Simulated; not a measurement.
Someone meant to run HF/3-21G on Cl4Si, triplet, at the geometry of the source list (a higher spin typed on purpose: for a closed-shell molecule this is an excited state).

Here is a job for the program.
Input:
```yaml
crystal:
  periodic: [false, false, false]
  atoms:
    - {symbol: Cl, position_ang: [-1.18100000, -1.20450000, -1.10200000]}
    - {symbol: Si, position_ang: [0.00000000, 0.00000000, 0.00000000]}
    - {symbol: Cl, position_ang: [-0.78700000, 1.85430000, 0.04460000]}
    - {symbol: Cl, position_ang: [0.12880000, -0.72030000, 1.87740000]}
    - {symbol: Cl, position_ang: [1.83920000, 0.07050000, -0.82000000]}
basis:
  gaussian:
  orbitals: 3-21G.json
hamiltonian:
  xc: hf
magnetization: {spin_polarized: true, initial_magnetization: 2}
```
The basis file holds 3-21G in the JSON format of the Basis Set Exchange.

The log (banner, timings and long lists left out):

```
Error: YAML parse error: error: line 10 column 11: `gaussian:` is empty; name the basis at `orbitals`, or remove the key
  --> <input>:10:11
   |
 8 |     - {symbol: Cl, position_ang: [1.83920000, 0.07050000, -0.82000000]}
 9 | basis:
10 |   gaussian:
   |           ^ `gaussian:` is empty; name the basis at `orbitals`, or remove the key
11 |   orbitals: 3-21G.json
12 | hamiltonian:
   |
```

Question: Diagnose this run.

Answer: The block under gaussian lost its indent. The program stops before any SCF cycle: `Error: YAML parse error: error: line 10 column 11: 'gaussian:' is empty; name the basis at 'orbitals', or remove the key`. Mend: indent orbitals under gaussian.
Input:
```diff
   gaussian:
-  orbitals: 3-21G.json
+    orbitals: 3-21G.json
 hamiltonian:
```
The mended run converges to -2116.43922 Eh.
